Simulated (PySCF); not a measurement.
PySCF input (CCSD(T)/cc-pVDZ):

```python
from pyscf import gto, scf, mp, cc as ccmod

mol = gto.M(
    atom='''
    Si    0.00522298    0.00088878    0.13274662
    H    -0.03423424    1.08488138   -0.93662313
    H    -0.03888754   -1.09732424   -0.92182957
    ''',
    basis='cc-pvdz',
    charge=0,
    spin=0,
    verbose=4,
)

mf = scf.RHF(mol)
mf.conv_tol = 1e-10
mf.max_cycle = 100
mf.kernel()
mp2 = mp.MP2(mf, frozen=5).run()
cc = ccmod.CCSD(mf, frozen=5)
cc.max_cycle = 100
cc.kernel()
et = cc.ccsd_t()
print(f'E(CCSD(T)) = {cc.e_tot + et:.9f}')
```

Output:

```
PySCF version 2.14.0

[INPUT] verbose = 4
[INPUT] num. atoms = 3
[INPUT] num. electrons = 16
[INPUT] charge = 0
[INPUT] spin (= nelec alpha-beta = 2S) = 0
[INPUT] symmetry False subgroup None
[INPUT] Mole.unit = angstrom
[INPUT] Symbol           X                Y                Z      unit          X                Y                Z       unit  Magmom
[INPUT]  1 Si     0.005222980000   0.000888780000   0.132746620000 AA    0.009870001754   0.001679550785   0.250854755762 Bohr   0.0
[INPUT]  2 H     -0.034234240000   1.084881380000  -0.936623130000 AA   -0.064693337683   2.050128685840  -1.769961197633 Bohr   0.0
[INPUT]  3 H     -0.038887540000  -1.097324240000  -0.921829570000 AA   -0.073486800258  -2.073642283447  -1.742005420826 Bohr   0.0

nuclear repulsion = 9.96999111410068
number of shells = 11
number of NR pGTOs = 55
number of NR cGTOs = 28
basis = cc-pvdz
ecp = {}

******** <class 'pyscf.scf.hf.RHF'> ********
method = RHF
initial guess = minao
damping factor = 0
level_shift factor = 0
DIIS = <class 'pyscf.scf.diis.CDIIS'>
diis_start_cycle = 1
diis_space = 8
diis_damp = 0
SCF conv_tol = 1e-10
SCF conv_tol_grad = None
SCF max_cycles = 100
direct_scf = True
direct_scf_tol = 1e-13
Set gradient conv threshold to 1e-05
Initial guess from minao.
init E= -289.687998590804
  HOMO = -0.211028089523195  LUMO = -0.0704093343359711  gap/eV = 3.82643
cycle= 1 E= -290.007649725499  delta_E= -0.32  |g|= 0.139  |ddm|= 1.26
  HOMO = -0.351196440902414  LUMO = -0.00645552052143028  gap/eV = 9.38088
cycle= 2 E= -290.017698844465  delta_E= -0.01  |g|= 0.0305  |ddm|= 0.285
  HOMO = -0.335438659413031  LUMO = 0.0120131709784479  gap/eV = 9.45465
cycle= 3 E= -290.018316045294  delta_E= -0.000617  |g|= 0.00766  |ddm|= 0.0641
  HOMO = -0.337349335824701  LUMO = 0.01053126173435  gap/eV = 9.46631
cycle= 4 E= -290.018368419237  delta_E= -5.24e-05  |g|= 0.00126  |ddm|= 0.025
  HOMO = -0.337512460441321  LUMO = 0.010292033321853  gap/eV = 9.46424
cycle= 5 E= -290.018370299332  delta_E= -1.88e-06  |g|= 0.000246  |ddm|= 0.00554
  HOMO = -0.33749618876547  LUMO = 0.0103147515648998  gap/eV = 9.46442
cycle= 6 E= -290.018370370826  delta_E= -7.15e-08  |g|= 2.41e-05  |ddm|= 0.00115
  HOMO = -0.337495693879164  LUMO = 0.0103141810210103  gap/eV = 9.46439
cycle= 7 E= -290.018370371347  delta_E= -5.21e-10  |g|= 2.98e-06  |ddm|= 8.4e-05
  HOMO = -0.337495866760313  LUMO = 0.0103141345884228  gap/eV = 9.46439
cycle= 8 E= -290.018370371356  delta_E= -9.21e-12  |g|= 4.29e-07  |ddm|= 1.72e-05
  HOMO = -0.337495822269436  LUMO = 0.0103141579695269  gap/eV = 9.46439
Extra cycle  E= -290.018370371357  delta_E= -3.41e-13  |g|= 1.58e-07  |ddm|= 2.3e-06
converged SCF energy = -290.018370371357

******** <class 'pyscf.mp.mp2.RMP2'> ********
nocc = 3, nmo = 23
frozen orbitals 5
E(RMP2) = -290.106684292907  E_corr = -0.0883139215498411
E(SCS-RMP2) = -290.116431586528  E_corr = -0.098061215171147
E_corr(same-spin) = -0.00913325848691798
E_corr(oppo-spin) = -0.0791806630629231

******** <class 'pyscf.cc.ccsd.CCSD'> ********
CC2 = 0
CCSD nocc = 3, nmo = 23
frozen orbitals 5
max_cycle = 100
direct = 0
conv_tol = 1e-07
conv_tol_normt = 1e-05
diis_space = 6
diis_start_cycle = 0
diis_start_energy_diff = 1e+09
Init t2, MP2 energy = -290.10668429283  E_corr(MP2) -0.0883139214736553
Init E_corr(CCSD) = -0.0883139214736729
cycle = 1  E_corr(CCSD) = -0.107752443166384  dE = -0.0194385217  norm(t1,t2) = 0.0500079
cycle = 2  E_corr(CCSD) = -0.113236409797746  dE = -0.00548396663  norm(t1,t2) = 0.0224915
cycle = 3  E_corr(CCSD) = -0.117004128756815  dE = -0.00376771896  norm(t1,t2) = 0.0123609
cycle = 4  E_corr(CCSD) = -0.116803323499228  dE = 0.000200805258  norm(t1,t2) = 0.00339623
cycle = 5  E_corr(CCSD) = -0.116801156163819  dE = 2.16733541e-06  norm(t1,t2) = 0.000823543
cycle = 6  E_corr(CCSD) = -0.116807468188575  dE = -6.31202476e-06  norm(t1,t2) = 0.000244991
cycle = 7  E_corr(CCSD) = -0.11680179940401  dE = 5.66878456e-06  norm(t1,t2) = 8.92132e-05
cycle = 8  E_corr(CCSD) = -0.11680253269584  dE = -7.3329183e-07  norm(t1,t2) = 2.34265e-05
cycle = 9  E_corr(CCSD) = -0.116802507563407  dE = 2.51324332e-08  norm(t1,t2) = 8.0983e-06
CCSD converged
E(CCSD) = -290.1351728789202  E_corr = -0.1168025075634066
CCSD(T) correction = -0.0022423615742013
E(CCSD(T)) = -290.137415240
```
